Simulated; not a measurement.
Ligand exchange: C4H9Cl + SiH3(SH) → C4H10S + SiH3Cl

Species: C4H9Cl (2-chloro-2-methylpropane) `CC(C)(C)Cl`, singlet; SiH3(SH) (sulfanylsilane), singlet; C4H10S (2-methyl-2-propanethiol) `CC(C)(C)S`, singlet; SiH3Cl (chlorosilane) `[SiH3]Cl`, singlet. The partners trade Cl for SH: C–Cl and Si–SH bonds give way to C–SH and Si–Cl.

Shapes, held fixed at every level: PBE0-D4/def2-TZVP. Flexible molecules stand in one conformer, not always the lowest. Programs: an electronic-structure code. The zero-point and thermal change to 298 K, harmonic and unscaled (PBE0-D4/def2-TZVP), is +1.1 kJ/mol.

```json
{"level": "HF/def2-SVP", "kind": "Hartree–Fock", "ΔH(298 K) (kJ/mol)": "-35.7", "less CCSD(T)/CBS estimate": "+0.8", "core time (sum over the molecules)": "–"}
{"level": "B3LYP-D4/def2-TZVPP", "kind": "global hybrid", "ΔH(298 K) (kJ/mol)": "-34.1", "less CCSD(T)/CBS estimate": "+2.4", "core time (sum over the molecules)": "55 s"}
{"level": "r2SCAN0-D4/def2-TZVPP", "kind": "global hybrid", "ΔH(298 K) (kJ/mol)": "-33.9", "less CCSD(T)/CBS estimate": "+2.6", "core time (sum over the molecules)": "49 s"}
{"level": "wB97M-V/def2-TZVPP", "kind": "range-separated hybrid", "ΔH(298 K) (kJ/mol)": "-35.7", "less CCSD(T)/CBS estimate": "+0.8", "core time (sum over the molecules)": "2 min"}
{"level": "B2PLYP/def2-TZVPP", "kind": "double hybrid", "ΔH(298 K) (kJ/mol)": "-34.7", "less CCSD(T)/CBS estimate": "+1.8", "core time (sum over the molecules)": "71 s"}
{"level": "CCSD/def2-SVP", "kind": "coupled cluster or CI", "ΔH(298 K) (kJ/mol)": "-36.9", "less CCSD(T)/CBS estimate": "-0.4", "core time (sum over the molecules)": "–"}
{"level": "CCSD(T)/def2-TZVPP", "kind": "coupled cluster or CI", "ΔH(298 K) (kJ/mol)": "-36.0", "less CCSD(T)/CBS estimate": "+0.5", "core time (sum over the molecules)": "31 min"}
{"level": "CCSD(T)/CBS estimate", "kind": "coupled cluster or CI", "ΔH(298 K) (kJ/mol)": "-36.5", "less CCSD(T)/CBS estimate": "0.0", "core time (sum over the molecules)": "37 min"}
```

The highest level, CCSD(T)/CBS estimate, gives ΔH(298 K) = -36.5 kJ/mol; the levels span -36.9 to -33.9. The column of differences is taken from that level and isn't an error. No measured value is set beside it here. The CBS estimate extrapolates MP2 from def2-TZVPP and def2-QZVPP and adds CCSD(T) − MP2 in the triple-zeta set, cores frozen. Core time is wall time times threads, on shared x86 and Arm servers, and rough.

Cost: 28 of the runs behind this (inputs of 5 to 15 atoms) took 0.45 s to 5.2 min of wall time each (median 5.5 s), on 2 to 4 threads of Intel Xeon or Intel Xeon 6975P-C (where recorded). Of these: CCSD(T)/def2-SVP single point (4 runs), 0.45 to 7.5 s each; r2SCAN0-D4/def2-TZVPP single point (4 runs), 2.4 to 5.5 s each; B3LYP-D4/def2-TZVPP single point (4 runs), 1.6 to 7 s each; wB97M-V/def2-TZVPP single point (4 runs), 4.7 to 15 s each; CCSD(T)/def2-TZVPP single point (4 runs), 2.6 s to 5.2 min each; PBE0-D4/def2-TZVP vibrational analysis (4 runs), 13 s to 5.1 min each. This isn't a like-for-like benchmark. Some hosts were shared, and the program was a development build.
